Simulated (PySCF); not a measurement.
2-propanethiol, C3H8S.
SMILES: `C(C)(C)S`

Torsions of this conformer, `[CH3:1][CH:2]([CH3:3])[SH:4]`: H–S4–C2–C1 -62°.

The closed-shell ground state was solved at several levels (PySCF, density fitting, gas phase, non-relativistic). One conformer (not necessarily the lowest) at the GFN2-xTB geometry, without solvent, vibrations or thermal averaging.

```json
{"level": "PBE0/pcSseg-1", "basis functions": "115", "total energy (Eh)": "-517.0056", "HOMO (eV)": "-6.72", "LUMO (eV)": "0.70", "gap (eV)": "7.42", "dipole (D)": "1.84"}
{"level": "B3LYP/def2-SVPD", "basis functions": "151", "total energy (Eh)": "-517.1505", "HOMO (eV)": "-6.52", "LUMO (eV)": "0.06", "gap (eV)": "6.58", "dipole (D)": "1.78"}
```

**Question.** Estimate the row for PBE0/def2-SVPD, a basis of 151 functions; the other rows only guide the guess.

**Answer.** Total energy -516.8428 Eh, HOMO -6.75 eV, LUMO 0.33 eV, gap 7.08 eV, dipole 1.83 D.

**Question.** Over all these levels, which gives the widest orbital gap and which the narrowest?

**Answer.** PBE0/pcSseg-1 (global hybrid, 25 % exact exchange) has the widest, 7.42 eV, and B3LYP/def2-SVPD (global hybrid, 20 % exact exchange) the narrowest, 6.58 eV. Functional and basis both differ between the two, so the spread mixes both effects.

**Question.** How far do the dipole and the HOMO energy spread over the levels?

**Answer.** The dipole runs from 1.78 to 1.84 D (mean 1.82 D) and the HOMO from -6.75 to -6.52 eV.

Wall times with 12 atoms in the input: TDDFT B3LYP/def2-SVPD, 11 s on one thread (processor not recorded); PBE0/pcSseg-1 NMR shielding, 18 s on one thread of Arm Neoverse N1; TDDFT PBE0/def2-SVPD, 22 s on one thread of Arm Neoverse N1. This isn't a like-for-like benchmark. Some hosts were shared with other jobs.
